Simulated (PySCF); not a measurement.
# Match the barriers

Saddle point of CH3FOS2, closed shell (CH₂OS₂ ([OH][C]([S])[SH]) + HF → CH₂OS₂ ([O][C]([SH])[SH]) + HF; bonds formed: H1–F7, S5–H6; bonds broken: H1–O2, H6–F7), PBE0-D4/def2-TZVP structure:

| atom | x (Å) | y (Å) | z (Å) |
| --- | --- | --- | --- |
| H1 | -1.1067 | -0.7542 | 0.3630 |
| O2 | -0.2054 | -0.2383 | 0.8794 |
| C3 | 0.4890 | 0.3159 | -0.0164 |
| S4 | 1.9231 | 1.1798 | 0.4410 |
| S5 | 0.1104 | 0.2745 | -1.6754 |
| H6 | -1.1241 | -0.5659 | -1.2861 |
| F7 | -1.8679 | -1.1435 | -0.4613 |
| H8 | 1.7817 | 0.9320 | 1.7556 |

Computed with PySCF 2.14 with density fitting (its default auxiliary sets; JK sets also for MP2 and CCSD(T)) (basis: def2-TZVPP, with def2-QZVPP for the basis limit); correlated methods freeze the cores. B3LYP uses VWN-RPA correlation. Extrapolation: Hartree–Fock as exp(−7.88 √X), correlation as X^−2.97. Four methods, as single points on the PBE0-D4 structures, gave these electronic barriers from the start structure: 19.1, 36.3, 51.7, 82.7 kJ/mol.

**Question.** The methods were, in alphabetical order, B3LYP-D4, BHLYP-D4, HF, PBE-D4. Which gave which? (Judge from chemistry; the calculation decides.)

**Answer.** The calculation gives: PBE-D4 19.1; B3LYP-D4 36.3; BHLYP-D4 51.7; HF 82.7 kJ/mol. For comparison, CCSD(T) at an estimated basis limit (MP2 extrapolated from triple and quadruple zeta, plus CCSD(T) − MP2 in triple zeta) gives 46.8 kJ/mol.

T1 diagnostic: at most 0.017.

Labels in which every atom is bracketed show which atoms are joined, not bond orders.

For scale, one of the runs: CCSD(T)/def2-TZVPP, 219 basis functions, launched by `OMP_NUM_THREADS=4 python run.py`. Hardware: 4 CPU threads of an Intel Xeon, shared host. Wall time 18 min; peak host memory 4 GiB.
